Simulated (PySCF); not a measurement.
Choosing a molecule for a target property.

Each SMILES stands for a single optimised conformer of the isolated species (atoms past krypton carry core potentials, spin–orbit coupling is left out). Electronic properties by PySCF.

The conformers computed, where there is a choice (atom-mapped SMILES and torsion angles):
- `[CH3:1][CH2:2][C@H:3]([SiH3:4])[BH:5][PH2:6]`: C1–C2–C3–Si4 -176°, C2–C3–B5–P6 -146°, H–P6–B5–C3 -137°, H–P6–B5–C3 -35°

(1) Wanted: lowest triplet excitation (Tamm–Dancoff) between 3.9 eV and 4.6 eV (TDA CAM-B3LYP/def2-SVPD) and lowest singlet excitation below 8 eV (TDDFT CAM-B3LYP/def2-SVPD), at PBE0-D3(BJ)/def2-SVP geometries. Which candidate meets both?
A. `CC[C@H]([SiH3])BP` (C3H12BPSi)
B. `[CH3][Mo]([CH3])(=[O])=[O]` (C2H6MoO2)
C. `N#N` (N2)
D. `S=C1SCCS1` (C3H4S3)
E. `CC#[N]->[Au][O]C(C)=O` (C4H6AuNO2)
F. `[H][In]([H])([H])<-[NH2]C(C)(C)C` (C4H14InN)

(2) Wanted: static isotropic polarisability above 90 au (CAM-B3LYP/def2-SVPD) and dipole moment above 1.5 D (CAM-B3LYP/def2-SVPD), at PBE0-D3(BJ)/def2-SVP geometries. Which candidate meets both?
A. `S=C1SCCS1` (C3H4S3)
B. `[CH3][Mo]([CH3])(=[O])=[O]` (C2H6MoO2)
C. `N#N` (N2)
D. `CC[C@H]([SiH3])BP` (C3H12BPSi)
E. `Cl[C@H]1CC12CCC2` (C6H9Cl)

(3) Wanted: HOMO energy between -8.7 eV and -8 eV (CAM-B3LYP/def2-SVPD) and smallest rotational constant below 1.2 GHz (PBE0-D3(BJ)/def2-SVP), at PBE0-D3(BJ)/def2-SVP geometries. Which candidate meets both?
A. `[CH3][Mo]([CH3])(=[O])=[O]` (C2H6MoO2)
B. `CC[C@H]([SiH3])BP` (C3H12BPSi)
C. `N#N` (N2)
D. `Cl[C@H]1CC12CCC2` (C6H9Cl)
E. `S=C1SCCS1` (C3H4S3)

## Answers

(1) A. Computed values:
```
                                    species  lowest triplet excitation (Tamm–Dancoff)  lowest singlet excitation
                         S=C1SCCS1 (C3H4S3)                                   2.45 eV                    2.82 eV
      [CH3][Mo]([CH3])(=[O])=[O] (C2H6MoO2)                                   3.79 eV                    4.10 eV
              CC[C@H]([SiH3])BP (C3H12BPSi)                                   3.97 eV                    5.03 eV
          CC#[N]->[Au][O]C(C)=O (C4H6AuNO2)                                   5.14 eV                    5.37 eV
[H][In]([H])([H])<-[NH2]C(C)(C)C (C4H14InN)                                   5.77 eV                    6.16 eV
                                   N#N (N2)                                   7.51 eV                    9.27 eV
```

(2) A. Computed values:
```
                              species  static isotropic polarisability  dipole moment
                             N#N (N2)                          11.0 au         0.00 D
[CH3][Mo]([CH3])(=[O])=[O] (C2H6MoO2)                          71.4 au         3.57 D
            Cl[C@H]1CC12CCC2 (C6H9Cl)                          80.2 au         2.09 D
                   S=C1SCCS1 (C3H4S3)                          98.3 au         5.12 D
        CC[C@H]([SiH3])BP (C3H12BPSi)                         108.5 au         0.91 D
```

(3) B. Computed values:
| species | HOMO energy | smallest rotational constant |
| --- | --- | --- |
| N#N (N2) | -13.83 eV | 59.895 GHz |
| [CH3][Mo]([CH3])(=[O])=[O] (C2H6MoO2) | -10.11 eV | 2.889 GHz |
| Cl[C@H]1CC12CCC2 (C6H9Cl) | -8.93 eV | 1.274 GHz |
| CC[C@H]([SiH3])BP (C3H12BPSi) | -8.52 eV | 0.927 GHz |
| S=C1SCCS1 (C3H4S3) | -7.83 eV | 1.146 GHz |

Wall-clock times: PBE0-D3(BJ)/def2-SVP geometry optimisation (5 runs, 2 to 18 atoms), 1.4 to 80 s each; TDDFT CAM-B3LYP/def2-SVPD (7 runs, 2 to 20 atoms), 1.8 s to 4.5 min each. They ran on one thread of various Arm Neoverse and Intel Xeon processors (where recorded). The times give a sense of scale, and aren't a controlled comparison. Some hosts were shared with other jobs, which can slow a run.
